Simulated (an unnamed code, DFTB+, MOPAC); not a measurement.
Species: spiropentane, C5H8 (charge 0, singlet). SMILES: C1CC12CC2

Atoms: C1, C2, C3, C4, C5, H6, H7, H8, H9, H10, H11, H12, H13. Bonds: C1-C2, C1-C3, C1-C4, C1-C5, C2-C3, C2-H6, C2-H7, C3-H8, C3-H9, C4-C5, C4-H10, C4-H11, C5-H12, C5-H13.

Bond lengths (Å) and angles (degrees) optimised at AM1 with MOPAC; PM3 with MOPAC; PM6 with MOPAC; PM7 with MOPAC; SCC-DFTB with DFTB+; HF/6-31G* with the unnamed code, each started from the B3LYP-D3(BJ)/def2-TZVP structure (unnamed code) of the last column. A row stands for all coordinates that are equal there; 6 of 9 kinds are shown. 6-31G* holds six Cartesian d functions. No wavenumbers were computed at SCC-DFTB, so these may be saddle points.

```csv
coordinate,AM1,PM3,PM6,PM7,SCC-DFTB,HF/6-31G*,B3LYP-D3(BJ)/def2-TZVP
C1-C2,1.480,1.479,1.494,1.486,1.479,1.475,1.477
C2-C3,1.507,1.506,1.528,1.520,1.507,1.517,1.526
C2-H6,1.105,1.096,1.088,1.087,1.098,1.077,1.083
C2-C1-C3,61.2,61.2,61.5,61.5,61.2,61.9,62.2
C2-C1-C4,137.8,137.8,137.6,137.6,137.8,137.3,137.1
C1-C2-C3,59.4,59.4,59.2,59.2,59.4,59.0,58.9
```

Mean signed difference of all 14 bond lengths from B3LYP-D3(BJ)/def2-TZVP: AM1 0.011 Å, PM3 0.005 Å, PM6 0.008 Å, PM7 0.004 Å, SCC-DFTB 0.006 Å, HF/6-31G* -0.005 Å.
